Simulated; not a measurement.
Job for the program: U-B3LYP/cc-pVTZ on C2H3N (SMILES CC#N), a point of a bond scan (R = 1.164 Å).

Input:
```yaml
crystal:
  periodic: [false, false, false]
  atoms:
    - {symbol: C, position_ang: [-1.17369403, 0.01011984, -0.01999254]}
    - {symbol: C, position_ang: [-0.01038669, 0.00008955, -0.00017692]}
    - {symbol: N, position_ang: [1.13875194, -0.00981857, 0.01939734]}
    - {symbol: H, position_ang: [-1.54391131, -0.74150014, -0.71755971]}
    - {symbol: H, position_ang: [-1.56810199, -0.20775440, 0.97276452]}
    - {symbol: H, position_ang: [-1.53551495, 0.98932653, -0.33437015]}
basis:
  gaussian:
    orbitals: cc-pVTZ
hamiltonian:
  xc: {name: B3LYP}
magnetization: {spin_polarized: true, initial_magnetization: 0}
```

Question: Give the final energy of this run.

Answer: -132.7155 hartree.
